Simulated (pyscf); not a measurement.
PySCF, gas phase, ωB97X-D3(BJ)/def2-SVP geometries.

Question: HO–NbH(F)(F)–F (SMILES [OH][NbH]([F])([F])[F]) + HF (SMILES F) -> HO–Nb(F)(F)(F)–F (SMILES [OH][Nb]([F])([F])([F])[F]) + H₂ (SMILES [H][H])
Surface: singlet. Broken: H–Nb, F–H. Formed: F–Nb, H–H. Give ΔE‡ and ΔE from ωB97M-D3(BJ)/def2-TZVP, relative to the separated reactants.

Answer: ΔE‡ = 8.4 kJ/mol, ΔE = -131.1 kJ/mol. Zero-point energy shifts the barrier by +0.7 kJ/mol. It is a four-centre exchange, with an imaginary mode of 828i cm⁻¹. On the reactant side the descent ends in an adduct with a F–Nb contact, 21.0 kJ/mol under the separated species and 22.8 kJ/mol under the saddle at ωB97X-D3(BJ)/def2-TZVP. What is counted as formed (F–Nb) is already present as a longer contact in the reactant adduct; forming that adduct is a step of its own. At the saddle there is also a short H–Nb contact that neither side keeps. One saddle was located; it need not be the lowest between these sides. Elements past Kr carry the def2 core potentials, without spin-orbit coupling.
